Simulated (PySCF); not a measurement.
These 4 structures share the formula C3H5F. Method used: PBE0-D3(BJ)/def2-SVP geometry optimisation, gas phase (PySCF). One conformer each; no zero-point energy, no entropy. No frequencies were run at this level. Point groups hold within 0.08 Å.

Task: Rank from lowest to highest electronic energy at this level (kcal/mol).
A. `C/C=C/F`
B. `FC1CC1`
C. `[CH2:1]=[CH:2][CH2:3][F:4]` with C1–C2–C3–F4 0°
D. 2-fluoropropene (`C=C(F)C`)

Result: D (0.0), A (4.1), C (8.3), B (9.2).

As drawn, the lowest has a C=C bond outside aromatic rings, which the highest lacks; the highest has a three-membered ring, which the lowest lacks. Neighbours under 2.5 kcal/mol apart (C=CCF and FC1CC1) can change places with a better method, another conformer or zero-point energy.

```csv
SMILES,E (Eh),E rel (kcal/mol),dipole (D),point group,"A, B, C (MHz)"
C=C(C)F,-216.74898,0.0,1.49,Cs,"10204, 9108, 4962"
C/C=C/F,-216.74245,4.1,1.59,Cs,"43544, 3878, 3642"
C=CCF,-216.73581,8.3,1.64,Cs,"17446, 6031, 4612"
FC1CC1,-216.73429,9.2,1.58,Cs,"17222, 6902, 5992"
```

Task: How do the relative energies change in single points at HF/pcSseg-2 (no added dispersion term) on the same geometries?

Result: 
```tsv
SMILES	PBE0-D3(BJ)/def2-SVP (kcal/mol)	HF/pcSseg-2 (kcal/mol)	shift
C=C(C)F	0.0	0.0	0.0
C/C=C/F	4.1	4.4	+0.3
C=CCF	8.3	5.5	-2.8
FC1CC1	9.2	14.8	+5.6
```

Each column counts from its own lowest isomer. The order is unchanged; the largest shift is 5.6 kcal/mol.

Wall-clock times with 9 atoms in the input: HF/pcSseg-2 NMR shielding (4 runs), 5 to 6.5 s each; PBE0-D3(BJ)/def2-SVP geometry optimisation (4 runs), 12 to 15 s each. They ran on one thread of Arm Neoverse V1 or Arm Neoverse V2 (where recorded). Each time covers all that its run computed. Some hosts were shared with other jobs.
